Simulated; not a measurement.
Candidate structures of ZrO2, relaxed level by level: ZrO2 (P2₁/c, No. 14); ZrO2 (P4₂/nmc, No. 137; high-temperature phase); ZrO2 (Pnma, No. 62, 12 atoms in the cell; start mp-755089; a measured phase of this formula has another space group); fluorite ZrO2 (high-temperature phase). Levels: LDA (PAW), PBE (plane waves, PAW), PBEsol (plane waves, PAW), r²SCAN (PAW).

Q: Rank the structures in energy at 0 K, level by level.

A: Lowest: LDA, ZrO2 (P2₁/c, No. 14); PBE, ZrO2 (P2₁/c, No. 14); PBEsol, ZrO2 (P2₁/c, No. 14); r²SCAN, ZrO2 (P2₁/c, No. 14). Energies above the lowest of these candidates, meV/atom:

| structure | LDA | PBE | PBEsol | r²SCAN |
|---|---|---|---|---|
| ZrO2 (P2₁/c, No. 14) | 0 | 0 | 0 | 0 |
| ZrO2 (Pnma, No. 62, 12 atoms in the cell; start mp-755089; a measured phase of this formula has another space group) | 25 | 21 | 22 | 27 |
| ZrO2 (P4₂/nmc, No. 137; high-temperature phase) | 17 | 37 | 26 | 27 |
| fluorite ZrO2 (high-temperature phase) | 32 | 71 | 48 | 56 |

All these levels agree on the lowest structure.

Fluorite ZrO2 started from a generated CaF2-type prototype. Started from a measured cell: ZrO2 (P4₂/nmc, No. 137; high-temperature phase); ZrO2 (P2₁/c, No. 14).

Static-lattice energies; other structures than these can lie lower.

Note: symmetry holds the fluorite phase in the static calculation, where it need not be a minimum. Note: the relaxation could not lower the start's symmetry, so the cell can be a saddle point above a distorted one.

A start named mp-… is a Materials Project structure, which need not be a measured phase. The Pnma cell here is not the dense cotunnite-type phase that ZrO2 takes at high pressure, though that has the same space group.
